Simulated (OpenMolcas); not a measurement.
# triplet [SiH3]−: a chain of runs, part 2 of 2

OpenMolcas 26.06. The steps go on from the part before.

**5. A single-point energy at SC-NEVPT2(2,2)/STO-3G (run 4)**

The input, step4.inp:

```
&GATEWAY
 BASLIB = $CurrDir
 COORD
 4
 angstrom
 Si       0.539700      -0.050700      -0.300900
 H        0.426600       0.622300       1.085900
 H       -0.298500      -1.283700       0.106800
 H       -0.667800       0.712200      -0.891800
 BASIS = STO-3G
 GROUP = NoSym

&SEWARD

&RASSCF
 FILEORB = $CurrDir/step2.RasOrb
 SPIN = 3
 NACTEL = 2 0 0
 INACTIVE = 8
 RAS2 = 2
 ORBLISTING = Nothing
 ORBAPPEAR = Compact

&CASPT2
 SC-NEVPT2
 FROZEN = 5
```

The basis set STO-3G is read from a file made from the Basis Set Exchange's data (not shown).

On the command line:

```console
$ export MOLCAS_MEM=1860
$ pymolcas step4.inp > step4.log
```

The log of the run:

```text
--- Start Module: gateway ---

                                              &GATEWAY

                       available to each process: 1.9 GB of memory, 1 thread

 Basis Set     1 Label: SI.STO-3G
 Basis set is read from library:.
 basistype.tbl is not found

 Basis Set     2 Label: H.STO-3G
 Basis set is read from library:.
 basistype.tbl is not found

++    Symmetry information:
      ---------------------

                    Character Table for C1

                             E
                    a        1  x, y, xy, Rz, z, xz, Ry, yz, Rx, I
--

++    Basis set information:
      ----------------------

      Basis set label: SI.STO-3G.........

      Electronic valence basis set:
      ------------------
      Associated Effective Charge  14.000000 au
      Associated Actual Charge     14.000000 au
      Nuclear Model: Point charge

      Shell  nPrim  nBasis  Cartesian Spherical Contaminant
         s       9       3        X
         p       6       2        X

      Basis set label: H.STO-3G.........

      Electronic valence basis set:
      ------------------
      Associated Effective Charge   1.000000 au
      Associated Actual Charge      1.000000 au
      Nuclear Model: Point charge

      Shell  nPrim  nBasis  Cartesian Spherical Contaminant
         s       3       1        X
--

++    Molecular structure info:
      -------------------------

                    ************************************************
                    **** Cartesian Coordinates / bohr, angstrom ****
                    ************************************************

     Center  Label                x              y              z                     x              y              z
        1      SI1              1.019885      -0.095809      -0.568619              0.539700      -0.050700      -0.300900
        2      H2               0.806157       1.175977       2.052054              0.426600       0.622300       1.085900
        3      H3              -0.564083      -2.425841       0.201823             -0.298500      -1.283700       0.106800
        4      H4              -1.261959       1.345863      -1.685258             -0.667800       0.712200      -0.891800

                    ***************************************
                    *    InterNuclear Distances / bohr    *
                    ***************************************

               1 SI1           2 H2            3 H3            4 H4
    1 SI1      0.000000
    2 H2       2.920795        0.000000
    3 H3       2.920888        4.274811        0.000000
    4 H4       2.920978        4.274747        4.274793        0.000000

                    *******************************************
                    *    InterNuclear Distances / angstrom    *
                    *******************************************

               1 SI1           2 H2            3 H3            4 H4
    1 SI1      0.000000
    2 H2       1.545618        0.000000
    3 H3       1.545667        2.262132        0.000000
    4 H4       1.545715        2.262099        2.262123        0.000000

                    **************************************
                    *    Valence Bond Angles / degree    *
                    **************************************
                          Atom centers                 Phi
                      2 H2       1 SI1      3 H3        94.07
                      2 H2       1 SI1      4 H4        94.07
                      3 H3       1 SI1      4 H4        94.07
--

            Nuclear Potential Energy             15.08098368 au

--- Stop Module: gateway /rc=_RC_ALL_IS_WELL_ ---

--- Start Module: seward ---

                                              &SEWARD

                       available to each process: 1.9 GB of memory, 1 thread

               SEWARD will generate:
                  Multipole Moment integrals up to order  2
                  Kinetic Energy integrals
                  Nuclear Attraction integrals (point charge)
                  One-Electron Hamiltonian integrals
                  Velocity integrals
                  Orbital angular momentum around (  0.8873  -0.0833  -0.4947 )
                  Velocity quadrupole around (  0.8873  -0.0833  -0.4947 )
                  Two-Electron Repulsion integrals

                   Integrals are discarded if absolute value <: 1.00E-14
                   Integral cutoff threshold is set to       <: 1.00E-16

            Nuclear Potential Energy             15.08098368 au

      Basis set specifications :
      Symmetry species         a
      Basis functions           12

--- Stop Module: seward /rc=_RC_ALL_IS_WELL_ ---

--- Start Module: rasscf ---

                                              &RASSCF

                       available to each process: 1.9 GB of memory, 1 thread

      Header of the ONEINT file:
      --------------------------

      OrdInt status: non-squared

      Cartesian coordinates in angstrom:
      -----------------------------------------------------
      No.  Label        X            Y            Z
      -----------------------------------------------------
       1   SI1        0.53970000  -0.05070000  -0.30090000
       2   H2         0.42660000   0.62230000   1.08590000
       3   H3        -0.29850000  -1.28370000   0.10680000
       4   H4        -0.66780000   0.71220000  -0.89180000
      -----------------------------------------------------
      Nuclear repulsion energy =   15.08098368

++    Wave function specifications:
      -----------------------------

      Number of closed shell electrons          16
      Number of electrons in active shells       2
      Max number of holes in RAS1 space          0
      Max nr of electrons in RAS3 space          0
      Number of inactive orbitals                8
      Number of active orbitals                  2
      Number of secondary orbitals               2
      Spin quantum number                      1.0
      State symmetry                             1
--

++    Orbital specifications:
      -----------------------

      Symmetry species                           1
                                                 a
      Frozen orbitals                            0
      Inactive orbitals                          8
      Active orbitals                            2
      RAS1 orbitals                              0
      RAS2 orbitals                              2
      RAS3 orbitals                              0
      Secondary orbitals                         2
      Deleted orbitals                           0
      Number of basis functions                 12
--

++    CI expansion specifications:
      ----------------------------

      Number of CSFs                             1
      Number of determinants                     1
      Number of root(s) required                 1
      Root chosen for geometry opt.              1
      CI root used                               1

      highest root included in the CI            1
      max. size of the explicit Hamiltonian      1
--

++    Optimization specifications:
      ----------------------------

      RASSCF algorithm: Conventional
      Maximum number of macro iterations       200
      Maximum number of SX iterations          100
      Threshold for RASSCF energy            1.000E-08
      Threshold for max MO rotation          1.000E-01
      Threshold for max BLB element          1.000E-04
      Level shift parameter                  5.000E-01
      Make Quasi-Newton update
--

      The MO-coefficients are taken from the file:
      step2.RasOrb
      Title: RASSCF average (pseudo-natural) orbitals

      Total molecular charge   -1.00

      ************************************************************************************************************************
      *                                            Wave function control section                                             *
      ************************************************************************************************************************

                                         RASSCF iterations: Energy and convergence statistics
                                         ----------------------------------------------------

          iter iter root      energy       change     param      element    value   shift minimum  type update hh:mm:ss
 Nr of preliminary CI iterations:   1
        1   1    2    1  -286.78852611    0.00E+00   6.20E-06    6   9 1  3.53E-06   0.35   0.00    SX    NO    0:00:00
        2   1    2    1  -286.78852611   -7.48E-11   6.21E-06   10  11 1 -3.11E-06   0.35   0.00    SX    NO    0:00:00
        3   1    2    1  -286.78852611   -4.94E-11   6.24E-06   10  11 1 -3.13E-06   0.35   0.00    SX    NO    0:00:00
        4   1    2    1  -286.78852611   -4.41E-11   6.30E-06   10  11 1 -3.16E-06   0.35   0.00    SX    NO    0:00:00
      Convergence after  4 iterations
        5   1    2    1  -286.78852611   -4.43E-11   6.30E-06   10  11 1 -3.19E-06   0.35   0.00    SX    NO    0:00:00

      ************************************************************************************************************************
                                                      Wave function printout:
                       occupation of active orbitals, and spin coupling of open shells (u,d: Spin up or down)
      ************************************************************************************************************************

      Note: transformation to natural orbitals
      has been made, which may change the order of the CSFs.

      printout of CI-coefficients larger than  0.05 for root  1
      energy=    -286.788526
      conf/sym  11     Coeff  Weight
             1  uu   1.00000 1.00000

      Natural orbitals and occupation numbers for root  1
      sym 1:   1.000000   1.000000

      ************************************************************************************************************************
      *                                                    Final results                                                     *
      ************************************************************************************************************************

++    Final optimization conditions:
      ------------------------------

      Average CI energy                            -286.78852611
      RASSCF energy for state  1                   -286.78852611
      Super-CI energy                                -0.00000000
      RASSCF energy change                           -0.00000000
      Max change in MO coefficients               5.323E-06
      Max non-diagonal density matrix element     6.301E-06
      Maximum BLB matrix element                 -3.194E-06
      (orbital pair  10,  11 in symmetry   1)
      Norm of electronic gradient            3.467E-06
--

      Final state energy(ies):
      ------------------------

::    RASSCF root number  1 Total energy:   -286.78852611
      Von Neumann Entropy (Root   1) =  1.00000

      Mulliken population analysis for root number:  1
      -----------------------------------------------

++    Molecular charges:
      ------------------

      Mulliken charges per centre
      ---------------------------

                SI1     H2      H3      H4
      Total   13.8883  1.3967  1.3966  1.3184

      N-E      0.1117 -0.3967 -0.3966 -0.3184

      Total electronic charge=   18.000000

      Total            charge=   -1.000000
--

      Expectation values of various properties for root number:  1
      -----------------------------------------------------------

++    Molecular properties:
      ---------------------

      Charge (e):
                      =   -1.0000
      Dipole Moment (debye):
      Origin of the operator (angstrom)=    0.4695   -0.0441   -0.2618
                   X=  2.7245E+00               Y= -4.6611E-03               Z= -2.0109E+00           Total=  3.3863E+00
      Center of Charge (angstrom)
                     X=   -0.09771336               Y=   -0.04313330               Z=    0.15688306
      Quadrupole Moment (debye*angstrom):
      Origin of the operator (angstrom)=    0.4695   -0.0441   -0.2618
                  XX= -1.5976E+01              XY= -1.0094E+00              XZ= -6.0277E-01              YY= -1.8707E+01
                  YZ= -6.8404E-01              ZZ= -1.7670E+01
      In traceless form (debye*angstrom)
                  XX=  2.2117E+00              XY= -1.5140E+00              XZ= -9.0416E-01              YY= -1.8838E+00
                  YZ= -1.0261E+00              ZZ= -3.2791E-01
--

      Mulliken spin population analysis for root number:  1
      ---------------------------------------------------

++    Molecular charges:
      ------------------

      Mulliken spin population per centre
      ---------------------------

                SI1     H2      H3      H4
      Total    1.5203  0.2262  0.2255  0.0281

      Total electronic spin=    2.000000
--

      Average orbitals are written to the RASORB file
      Natural orbitals for root   1 are written to the RASORB.1 file
      Spin density orbitals for root   1 are written to the SPDORB.1 file

--- Stop Module: rasscf /rc=_RC_ALL_IS_WELL_ ---

--- Start Module: caspt2 ---

                                              &CASPT2

                       available to each process: 1.9 GB of memory, 1 thread

 ###############################################################################
 ###    WARNING: User changed nr of frozen orbitals.                         ###
 ###############################################################################

++    Wave function specifications:
      -----------------------------

      Number of closed shell electrons           6
      Number of electrons in active shells       2
      Max number of holes in RAS1 space          0
      Max number of electrons in RAS3 space      0
      Number of inactive orbitals                3
      Number of active orbitals                  2
      Number of secondary orbitals               2
      Spin quantum number                      1.0
      State symmetry                             1
      Number of CSFs                             1
      Number of CASSCF root(s) available         1
      NEVPT2 state passed to geometry opt.       1
      A file JOBMIX will be created
      This is a high spin open shell RHF reference function
--

++    Orbital specifications:
      -----------------------

      Symmetry species                           1
                                                 a
      Frozen orbitals                            5
      Inactive orbitals                          3
      Active orbitals                            2
      Secondary orbitals                         2
      Deleted orbitals                           0
      Number of basis functions                 12
--

++    NEVPT2 specifications:
      ----------------------

      Type of calculation                        SS-NEVPT2
      Internal contraction for energies          partially and strongly contracted
                                                 (PC-NEVPT2 and SC-NEVPT2)
      Denominator threshold for SC-NEVPT2        1.00E-09
      Fock operator                              state-specific
      0th-order Hamiltonian                      DYALL
      IPEA shift                                 0.00
      Real shift                                 0.00
      Imaginary shift                            0.00
      The input orbitals will be transformed to quasi-canonical
--

--------------------------------------------------------------------------------
 Estimated memory requirements:
  POLY3 :                   250042
  RHS:                      250230
  SIGMA :                   250192
  PRPCTL:                        0
 Available workspace:    232492061

++ NEVPT2 computation for group   1

********************************************************************************
 Multi-State initialization phase begins for group   1
--------------------------------------------------------------------------------
********************************************************************************
 Compute H0 matrices for state    1
--------------------------------------------------------------------------------
--------------------------------------------------------------------------------
 H0 matrices have been computed.

********************************************************************************
  NEVPT2 EQUATION SOLUTION
--------------------------------------------------------------------------------
 ###############################################################################
 ###    Location: AixRd                                                      ###
 ###    File: LUCIEX                                                         ###
 ###    Premature abort while reading buffer from disk                       ###
 ###    End of file reached                                                  ###
 ###############################################################################

--- Stop Module: caspt2 /rc=-6 ---

.########################.
.# Non-zero return code #.
.########################.

    Timing: Wall=1.56 User=1.11 System=0.39
```

It took 1.8 s on 1 thread of Arm Neoverse V1, shared host; peak memory 0.37 GiB.

The program stopped with an error.

**6. A single-point energy at MRCI(2,2)/STO-3G (run 5)**

The input, step5.inp:

```
>>> EXPORT MOLCAS_PRINT=2

&GATEWAY
  BasLib
  $CurrDir
  Coord
  4
  angstrom
  Si       0.539700      -0.050700      -0.300900
  H        0.426600       0.622300       1.085900
  H       -0.298500      -1.283700       0.106800
  H       -0.667800       0.712200      -0.891800
  Basis
  STO-3G
  Group
  NoSym

&SEWARD

&RASSCF
  FileOrb
  $CurrDir/step2.RasOrb
  Spin
  3
  Nactel
  2 0 0
  Inactive
  8
  Ras2
  2
  OrbListing
  Nothing
  OrbAppear
  Compact

&MOTRA
  LumOrb
  Frozen
  5

&GUGA
  Electrons
  8
  Spin
  3
  Inactive
  3
  Active
  2
  CIAll
  1

&MRCI
  SDCI
```

The basis set STO-3G is read from a file made from the Basis Set Exchange's data (not shown).

On the command line:

```console
$ export MOLCAS_MEM=1860
$ pymolcas step5.inp > step5.log
```

The log of the run, shortened:

```text
--- Start Module: gateway ---
[...]
--- Stop Module: gateway /rc=_RC_ALL_IS_WELL_ ---
[...]
      Basis functions           12
[...]
      Number of active orbitals                  2
[...]
      Spin quantum number                      1.0
[...]
      Active orbitals                            2
[...]
      Number of CSFs                             1
[...]
      Number of root(s) required                 1
[...]
      Convergence after  4 iterations
[...]
      printout of CI-coefficients larger than  0.05 for root  1
      energy=    -286.788526
      conf/sym  11     Coeff  Weight
             1  uu   1.00000 1.00000
      Natural orbitals and occupation numbers for root  1
      sym 1:   1.000000   1.000000
      ************************************************************************************************************************
      *                                                    Final results                                                     *
[...]
::    RASSCF root number  1 Total energy:   -286.78852611
[...]
      Dipole Moment (debye):
      Origin of the operator (angstrom)=    0.4695   -0.0441   -0.2618
                   X=  2.7245E+00               Y= -4.6611E-03               Z= -2.0109E+00           Total=  3.3863E+00
      Center of Charge (angstrom)
[...]
      *** WARNING: Default frozen orbitals is overwritten by user input.
      *** Default values:   2
[...]
--- Start Module: guga ---
[...]
--- Stop Module: guga /rc=_RC_ALL_IS_WELL_ ---
--- Start Module: mrci ---
[...]
       (But an ACPF correction will be computed)
       USE THE DEFAULT ACPF G-VALUE GFAC=  0.25000000000000000
[...]
                      CI ENERGY:  -286.83773757
[...]
                ACPF CORRECTION:    -0.00222106
[...]
      Total electronic charge=   18.000000
      Total            charge=   -1.000000
[...]
     ACPF CORRECTION:     -0.00222106
[...]
  CI State   1     Total energy:   -286.83773757     QDav:     -0.00300664     QACPF:     -0.00222106
[...]
--- Stop Module: mrci /rc=_RC_ALL_IS_WELL_ ---
[...]
```

It took 1.9 s on 1 thread of Arm Neoverse V1, shared host; peak memory 0.37 GiB.

**7. Outcome**

The summary covers parts 1 to 2.

| quantity | value |
| --- | --- |
| run 1, UHF/STO-3G: total energy | -286.79165 Eh |
| run 1, UHF/STO-3G: HOMO energy (highest over α and β) | 11.78 eV |
| run 1, UHF/STO-3G: LUMO energy (lowest over α and β) | 14.22 eV |
| run 1, UHF/STO-3G: ⟨S²⟩ | 2.012 |
| run 2, CASSCF(2,2)/STO-3G: total energy | -286.78853 Eh |
| run 3, CASPT2(2,2)/STO-3G: total energy | -286.81968 Eh |
| run 5, MRCI(2,2)/STO-3G: total energy | -286.83774 Eh |
| run 4, SC-NEVPT2(2,2)/STO-3G | no result (crashed) |

**Reading.** The run (run 1, UHF/STO-3G) may have ended on a state above the lowest. Mulliken charges (run 1, UHF/STO-3G) run from -0.39 on H2 to +0.10 on Si1; they depend strongly on the basis. The HOMO (run 1, UHF/STO-3G) lies at positive energy, 11.78 eV: the electron is unbound at this level or held by a compact basis; values depend on the basis. Mulliken charges (run 2, CASSCF(2,2)/STO-3G) run from -0.40 on H2 to +0.11 on Si1. Mulliken charges (run 5, MRCI(2,2)/STO-3G) of the CASSCF density run from -0.40 on H2 to +0.11 on Si1; they depend strongly on the basis. 1 of the 5 runs did not end normally.
